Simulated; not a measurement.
in.yaml

```yaml
crystal:
  periodic: [false, false, false]
  atoms:
    - {symbol: Al, position_ang: [0.024103, -0.171121, 1.306322]}
    - {symbol: Al, position_ang: [0.024103, 0.135887, -1.310456]}
    - {symbol: H, position_ang: [0.024103, 1.126281, 2.280449]}
    - {symbol: H, position_ang: [-1.314541, -0.183094, -2.169792]}
basis:
  gaussian: {orbitals: STO-3G}
magnetization: {spin_polarized: true, initial_magnetization: 0}
hamiltonian: {xc: hf}
output: {forces: true, orbitals: {seedname: orbitals}}
```

```sh
$ dft run in.yaml --threads 1 --pin off --events-out ev --progress --plain --max-ram 2393MiB
```

Log:

```
209 factors; integrals over basis functions are off by at most 1.5e-4 eV
mean field evaluation 1: about -13033.1995 eV, gradient 1.0e1 eV
mean field evaluation 2: about -13033.2099 eV, gradient 1.0e1 eV
mean field evaluation 4: about -13034.5119 eV, gradient 4.6e-1 eV
mean field evaluation 8: about -13034.5155 eV, gradient 2.5e-5 eV
mean field evaluation 16: about -13034.7603 eV, gradient 3.6e-3 eV
mean field evaluation 32: about -13033.1995 eV, gradient 1.0e1 eV
mean field -13034.76031046 eV, -479.0186061317 hartree, gradient 2.1e-5 eV, S^2 0.587068; 3 other end points of the search recorded, 0 dependent functions left out
the calculation of the forces begins
reference -13034.76031046 eV, -479.0186061317 hartree; 14, 14 occupied and 6, 6 virtual orbitals, 209 factors
Total energy: -13034.76031046 eV, -479.0186061317 hartree
Atom 0 at     0.024103    -0.171121     1.306322 Å, force    -0.338721     1.091083     0.019317 eV/Å
Atom 1 at     0.024103     0.135887    -1.310456 Å, force    -1.137503    -0.012105     0.107272 eV/Å
Atom 2 at     0.024103     1.126281     2.280449 Å, force     0.129314    -1.226570    -1.306505 eV/Å
Atom 3 at    -1.314541    -0.183094    -2.169792 Å, force     1.346910     0.147592     1.179916 eV/Å
Dipole moment:     0.272634    -0.199270    -0.023379 e Å
```

Forces (eV/Å):
```
Al  -0.339  1.091  0.019
Al  -1.138 -0.012  0.107
H    0.129 -1.227 -1.307
H    1.347  0.148  1.180
```

Ran on 1 thread of Intel Xeon Platinum 8488C, shared host: 0.21 s wall, 0.19 GiB peak host memory.
